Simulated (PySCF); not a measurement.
Gas-phase reaction: 4 C₄H₆ (butadiene) → 4 C₃H₄ (allene) + C₄H₈ (1-butene)

Computed with PySCF and rigid-rotor harmonic-oscillator thermochemistry at 1 bar. 'Table' is the NASA 1993 thermochemical table (part measured, part estimated). S°(298 K) at PBE0/def2-TZVP differs from the NASA 1993 table for C₄H₈ (1-butene) (-15 J/mol/K); whether the harmonic model or the table's entry is off was not settled. † marks an energy on the PBE0/def2-TZVP geometry and frequencies; other levels use their own. 6-31G* has spherical d functions here. All species are closed-shell singlets. B3LYP is the form with VWN-RPA correlation. The harmonic model lacks anharmonicity and excited electronic states, which grow with temperature; levels with a mode under 35 cm⁻¹ are left out. Internal rotation in C₄H₆ (butadiene), C₄H₈ (1-butene) is treated as a harmonic vibration of one conformer, which makes the entropy rough.

ΔH° and ΔS° at 298 K: table 323 kJ, 167 J/K; B3LYP/6-31G* 287 kJ, 156 J/K; B3LYP/def2-TZVP† 273 kJ, 156 J/K; BLYP/def2-TZVP† 252 kJ, 156 J/K.

Task: With the heat capacities included, give log10 K at 500, 800, 1200, 1400, 1800 K for each.

Result: 
| T (K) | table | B3LYP/6-31G* | B3LYP/def2-TZVP† | BLYP/def2-TZVP† |
|---|---|---|---|---|
| 500 | -25.1 | -21.8 | -20.2 | -18.0 |
| 800 | -12.7 | -10.5 | -9.5 | -8.1 |
| 1200 | -6.0 | -4.3 | -3.6 | -2.6 |
| 1400 | -4.2 | -2.5 | -1.9 | -1.1 |
| 1800 | -1.8 | -0.2 | 0.3 | 0.9 |
Ten kJ in ΔG° is worth 1.04 decades in K at 500 K and 0.29 at 1800 K. Holding ΔH° and ΔS° at their 298 K values would give -0.6 (table), -0.2 (B3LYP/6-31G*), 0.2 (B3LYP/def2-TZVP†) at 1800 K.
